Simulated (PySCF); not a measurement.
BeH, charge +1. Atoms are numbered in the order given.

```xyz
2

Be     0.0000     0.0000    -0.2637
H      0.0000     0.0000     1.0547
```
Charge +1, spin multiplicity 1.

Geometry optimised at r2SCAN-D4/def2-TZVPD. The spin state was assumed, not searched.

Level of theory: HF/def2-TZVPD in PySCF.

Mulliken values depend strongly on the basis, most of all with diffuse functions as here. ESP charges are fitted to the potential on shells at 1.4 to 2.0 van der Waals radii. Atomic charges (e):

| atom | Mulliken | IAO | meta-Löwdin | ESP fit |
|---|---|---|---|---|
| Be1 | 0.63 | 1.40 | ? | 1.35 |
| H2 | 0.37 | -0.40 | ? | -0.35 |

Problem. Complete the blanks. (The exact figures need the calculation; the answer reports its results.)

Solution. 
- Be1, meta-Löwdin: 1.30
- H2, meta-Löwdin: -0.30
